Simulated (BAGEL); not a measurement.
# CH2FO (SMILES [O]CF): FCI/STO-3G (density fitting with cc-pvqz-jkfit)

What is the energy change on altering one bond length of CH2FO at FCI/STO-3G (density fitting with cc-pvqz-jkfit)? 

Program for the calculation: BAGEL 1.2.2.

**1. The system as given**

The species is CH2FO (5 atoms), meant as a doublet with charge 0. As SMILES, `[O]CF`. The coordinates come from a PBE0-D4/def2-TZVP relaxation.

Bond lengths: O1–C2 1.303 Å, C2–F3 1.376 Å, C2–H4 1.109 Å, C2–H5 1.109 Å. Angles: O1–C2–F3 115.4°, O1–C2–H4 109.4°, O1–C2–H5 109.4°, F3–C2–H4 107.5°, F3–C2–H5 107.5°, H4–C2–H5 107.3°.

**2. The energy at FCI/STO-3G (density fitting with cc-pvqz-jkfit)**

Input file input.json:

```json
{ "bagel": [

{
  "title": "molecule",
  "basis": "sto-3g",
  "df_basis": "cc-pvqz-jkfit",
  "angstrom": true,
  "geometry": [
    { "atom": "O", "xyz": [      -1.122700,       0.202700,       0.610000 ] },
    { "atom": "C", "xyz": [      -0.009600,      -0.012300,      -0.033000 ] },
    { "atom": "F", "xyz": [       1.105500,      -0.174700,       0.757200 ] },
    { "atom": "H", "xyz": [      -0.112900,      -0.924800,      -0.655200 ] },
    { "atom": "H", "xyz": [       0.189500,       0.835500,      -0.720300 ] }
  ]
},

{ "title": "hf", "charge": 1 },

{ "title": "fci", "nstate": 1, "ncore": 3, "nspin": 1 }

]}
```

Started as:

```
$ BAGEL_NUM_THREADS=1 BAGEL input.json > input.out
```

What it wrote:

```text
* using 1 threads per process

  ===============================================================
  ===============================================================

  *** Geometry ***

  { "atom" : "O", "xyz" : [     -2.121596,      0.383047,      1.152733 ] },
  { "atom" : "C", "xyz" : [     -0.018141,     -0.023244,     -0.062361 ] },
  { "atom" : "F", "xyz" : [      2.089092,     -0.330135,      1.430901 ] },
  { "atom" : "H", "xyz" : [     -0.213350,     -1.747619,     -1.238149 ] },
  { "atom" : "H", "xyz" : [      0.358103,      1.578866,     -1.361170 ] },

  Number of auxiliary basis functions:      420

  Since a DF basis is specified, we compute 2- and 3-index integrals:
    o Being stored without compression. Storage requirement is 0.001 GB

  Number of basis functions:       17
  Number of electrons      :       25

    * METHOD: MOLECULE                             0.12

[... 13 lines left out ...]
    * SCF iteration converged.
[... 1 line left out ...]
    * Permanent dipole moment:
[... 51 lines left out ...]
     * ci vector, state   0, <S^2> = 0.7500
       222222222a....     0.9277251088
       22222222a2....     0.1563469627
       2222a22222....    -0.1305637054
       222222a22ab...    -0.0832080571
       222222b22aa...     0.0766370869
       222222.22a2...     0.0592129103
       22222a222a.b..     0.0577716838
       2222b2222a..a.     0.0509058973

    * METHOD: FCI                                129.60

  ===============================================================
```

Run time: 2.2 min. Hardware: 1 thread of Arm Neoverse V1, shared host; peak memory 3.9 GiB.

**3. The distorted shape, same level**

Input file input.json:

```json
{ "bagel" : [

{
  "title" : "molecule",
  "basis" : "sto-3g",
  "df_basis" : "cc-pvqz-jkfit",
  "angstrom" : true,
  "geometry" : [
    { "atom" : "O", "xyz" : [      -1.040057,       0.932725,       1.107777 ] },
    { "atom" : "C", "xyz" : [       0.073043,       0.717725,       0.464777 ] },
    { "atom" : "F", "xyz" : [       1.188143,       0.555325,       1.254977 ] },
    { "atom" : "H", "xyz" : [      -0.112900,      -0.924800,      -0.655200 ] },
    { "atom" : "H", "xyz" : [       0.272143,       1.565525,      -0.222523 ] }
  ]
},

{ "title" : "hf", "charge" : 1 },

{ "title" : "fci", "nstate" : 1, "charge" : 0, "ncore" : 3, "nspin" : 1 }

]}
```

Started as:

```
$ BAGEL_NUM_THREADS=1 BAGEL input.json > input.out
```

What it wrote:

```text
* using 1 threads per process

  ===============================================================
  ===============================================================

  *** Geometry ***

  { "atom" : "O", "xyz" : [     -1.965423,      1.762595,      2.093395 ] },
  { "atom" : "C", "xyz" : [      0.138031,      1.356304,      0.878301 ] },
  { "atom" : "F", "xyz" : [      2.245265,      1.049412,      2.371563 ] },
  { "atom" : "H", "xyz" : [     -0.213350,     -1.747619,     -1.238149 ] },
  { "atom" : "H", "xyz" : [      0.514276,      2.958413,     -0.420508 ] },

  Number of auxiliary basis functions:      420

  Since a DF basis is specified, we compute 2- and 3-index integrals:
    o Being stored without compression. Storage requirement is 0.001 GB

  Number of basis functions:       17
  Number of electrons      :       25

    * METHOD: MOLECULE                             0.10

[... 13 lines left out ...]
    * SCF iteration converged.
[... 1 line left out ...]
    * Permanent dipole moment:
[... 73 lines left out ...]
     * ci vector, state   0, <S^2> = 0.7500
       222222222a....     0.8638167228
       22222222a2....     0.1906172198
       22222222aba...    -0.1867584731
       22222222.a2...     0.1343657033
       22222222baa...    -0.1283717745
       22222a222ba...    -0.0891916019
       22222b22aa2...     0.0739478859
       22222a22ba2...     0.0694038435
       22222.222a2...     0.0678505636
       22222a2222....     0.0664443351
       22222222aab...    -0.0583866986
       22222222a.2...    -0.0576288708
       22222a222ab...    -0.0552694520
       2222222a22....     0.0537219782

    * METHOD: FCI                                188.56

  ===============================================================
```

Run time: 3.2 min. Hardware: 1 thread of Arm Neoverse V1, shared host; peak memory 3.9 GiB.

**4. Outcome**

Level: FCI/STO-3G (density fitting with cc-pvqz-jkfit), 3 core orbitals frozen.

| quantity | value |
| --- | --- |
| first shape: total energy | -210.50996 Eh |
| distorted shape: total energy | -210.42772 Eh |
| energy change with the C2–H4 bond stretched from 1.109 to 1.997 Å | 2.238 eV |

What this shows: With the C2–H4 bond stretched from 1.109 to 1.997 Å the energy rises by 2.24 eV (216 kJ/mol). The first shape isn't relaxed at this level, so the change isn't measured from a minimum. The minimal basis adds a large error of its own.
